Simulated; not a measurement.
InPS4 (I-4, No. 82)

Calculation: r²SCAN0 (PAW).

Numerical settings: plane-wave cutoff 520 eV, 6×6×6 k mesh, Fermi–Dirac smearing 0.01 eV, scalar-relativistic PAW data made under PBE.

Cell (measured lattice):

```
CELL_PARAMETERS angstrom
     -2.81150     2.81150     4.52900
      2.81150    -2.81150     4.52900
      2.81150     2.81150    -4.52900
ATOMIC_POSITIONS crystal
  S  0.36910 0.43590 0.54460
  S  0.56410 0.10870 0.93320
  S  0.89130 0.82450 0.45540
  S  0.17550 0.63090 0.06680
  In 0.00000 0.00000 0.00000
  P  0.25000 0.75000 0.50000
```

```json
{
 "band_gap": "4.51 eV (on the SCF k mesh)",
 "smallest_direct_gap_on_the_k_points_sampled": "4.63 eV",
 "direct gap at Γ": "4.90 eV"
}
```

Note: cell and atoms aren't relaxed at this level (largest force component 0.18 eV/Å).

Spin–orbit coupling is not included.

Static lattice: no zero-point or thermal effects.
